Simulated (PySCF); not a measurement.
Metal–ligand bonds in Cd(NH2)1–Y. Isolated molecules, 0 K electronic values unless said otherwise. One relaxed conformer stands for each flexible species; it need not be the lowest. Multiplicities are imposed; where one is given, others were not computed. Strings in code marks are SMILES.

Quantity: electronic energy of homolysis of the metal–ligand bond (relaxed doublet parts, no counterpoise, zero-point or spin–orbit term), in kcal/mol.

Level 1: TPSSh-D3(BJ)/def2-TZVP // PBE-D3(BJ)/def2-SVP (PySCF)

```json
[
 {"species": "F: [Cd(NH2)(F)]", "level 1": "104.9"},
 {"species": "Cl: [Cd(NH2)(Cl)]", "level 1": "93.0"},
 {"species": "OCH3: [Cd(NH2)(OCH3)]", "level 1": "64.7"},
 {"species": "N(CH3)2: [Cd(NH2)(N(CH3)2)]", "level 1": "49.3"},
 {"species": "CH3: [Cd(NH2)(CH3)]", "level 1": "61.1"}
]
```
